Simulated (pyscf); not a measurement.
**Routes from H₃Si–SH**

Candidate steps break at most two bonds and form at most two. Each was searched with GFN2-xTB (tblite) first. Single points on ωB97X-D3(BJ)/def2-SVP structures (PySCF, gas phase). Energies: ωB97M-D3(BJ)/def2-TZVP, kcal/mol, from the reactant's lowest minimum found, singlet surface; ΔG‡ with ideal gas, 1 atm, RRHO with modes under 100 cm⁻¹ raised to 100, one conformer, R ln 2 for chiral ones without a mode under 150 cm⁻¹.

```csv
products,type,ΔE‡,ΔE,ΔG‡ 298 K,ΔG‡ 900 K,ν‡ (cm⁻¹)
H₂Si=S + H₂,elimination,54.4,+32.6,53.2,55.7,1343i
:HSi–SH [singlet] + H₂,"1,1-elimination",61.3,+41.9,58.7,58.7,1258i
H₃Si–SH,concerted two-bond exchange,119.8,0.0,115.6,116.9,2530i
```

Plain bond fissions and candidates not yet searched are not listed, and one of them may be faster. Each barrier is that of the saddle found; lower ones may exist.
